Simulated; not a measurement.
# SiC+ (doublet): from Hartree-Fock to the top rungs at distance Si1–C2 = 2.203 Å, cc-pVDZ

An exercise on one series of results from a longer session: the logs are not shown, and one member is left open.

Program: an electronic-structure code, Gaussian basis. Level of theory: cc-pVDZ, core rule «outside noble gas», up to 6 orbitals frozen. These are calculated values, not measurements.

To be run: UHF; CCSD(T) on ROHF; CCSD(T) on UHF; BCCD(T) on ROHF; CISD; CCSDT(Q) on ROHF; CCSDT(Q) on UHF; CASSCF and MRCISD+Q, 3 electrons in 3 orbitals; CASSCF and NEVPT2, 3 electrons in 3 orbitals; CASSCF and MRCISD+Q, 7 electrons in 8 orbitals; CASSCF and NEVPT2, 7 electrons in 8 orbitals; Full CI.

22 further runs of the same task are left out: 2 for a known fault of the program, 15 that didn't finish, 5 set aside as unsound or not needed.

### The system

The geometry derives from a PBE0/def2-TZVP stationary point (not a proven minimum). One bond is set to the value named and the two fragments are kept rigid.

2 atoms, charge 1, spin multiplicity 2.

Atoms are counted from 1 here; the program's logs count them from 0.

No contacts short enough for the rule that draws bonds.

Set-up of the first run:

Input file in.yaml:

```yaml
crystal:
  periodic: [false, false, false]
  atoms:
    - {symbol: Si, position_ang: [0.000000, 0.000000, 0.000000]}
    - {symbol: C, position_ang: [0.000000, 0.000000, 2.203000]}
basis:
  gaussian: {orbitals: cc-pVDZ}
total_charge: 1
magnetization: {spin_polarized: true, initial_magnetization: 1}
hamiltonian: {xc: hf}
output: {orbitals: {seedname: orbitals}}
```

Run with:

```
dft run in.yaml --threads 1 --pin off --events-out ev --progress --plain --max-ram 2393MiB
```

Among the steps run: UHF; CCSD(T) on ROHF; CCSD(T) on UHF; BCCD(T) on ROHF; CISD; CCSDT(Q) on ROHF; CCSDT(Q) on UHF; CASSCF and MRCISD+Q, 3 electrons in 3 orbitals; CASSCF and NEVPT2, 3 electrons in 3 orbitals; CASSCF and MRCISD+Q, 7 electrons in 8 orbitals; CASSCF and NEVPT2, 7 electrons in 8 orbitals; Full CI.

One table of the session follows, with a row left open; its other results are not shown here.

| method | from FCI (kcal/mol) |
| --- | --- |
| ROHF | +115.95 |
| RMP2 | +34.92 |
| CISD | +14.23 |
| RCCSD | +6.14 |
| RCCSD(T) | +1.89 |
| BCCD(T) | +1.99 |
| RCCSDT | +0.48 |
| RCCSDT(Q) | +0.11 |
| CASSCF pair | +100.88 |
| NEVPT2 pair | +31.30 |
| CASSCF valence | ? |
| NEVPT2 valence | +15.04 |
| MRCISD valence | +3.65 |
| MRCISD+Q valence | +0.83 |
| FCI | 0 |

Estimate the missing values for CASSCF valence.

**Answer.** from FCI (kcal/mol): +57.41. In the column «from FCI (kcal/mol)» it lies between RMP2 (+34.92) and CASSCF pair (+100.88).

Among the levels timed on like hardware and quicker than the yardstick, those that no quicker one beats, quickest first: CISD (1.1 s, +14.23 kcal/mol); BCCD(T) (3.3 s, +1.99 kcal/mol); RCCSD(T) (3.7 s, +1.89 kcal/mol); MRCISD+Q valence (4 s, +0.83 kcal/mol); RCCSDT(Q) (8 s, +0.11 kcal/mol).

Not comparable, so not listed: CASSCF and MRCISD+Q, 3 electrons in 3 orbitals (they don't share determinant, frozen orbitals or solution with the rows shown, or repeat one).

To keep in mind: The yardstick is full CI for this spin, exact in this basis with these frozen cores. Left out of the table: UHF, UMP2, UCCSD, UCCSD(T), UCCSDT, UCCSDT(Q) (another determinant or state than the rows shown). Of the multireference levels listed MRCISD+Q valence comes nearest in total energy (+0.83 kcal/mol), which doesn't show that its space is the better one. Warnings in the runs' records: large difference, passed over end.

Run times: 12 timed runs behind this (inputs of 2 atoms) took 1.1 s to 3.9 min of wall time each (median 3.5 s), on one thread of AMD EPYC 7R43. For example: BCCD(T)/cc-pVDZ, 3.3 s; CCSD(T)/cc-pVDZ (2 runs), 3.7 to 7.5 s each; CCSDT(Q)/cc-pVDZ (2 runs), 8 to 17 s each. The times give a sense of scale, and aren't a controlled comparison. The hosts were shared, and the program was a development build.
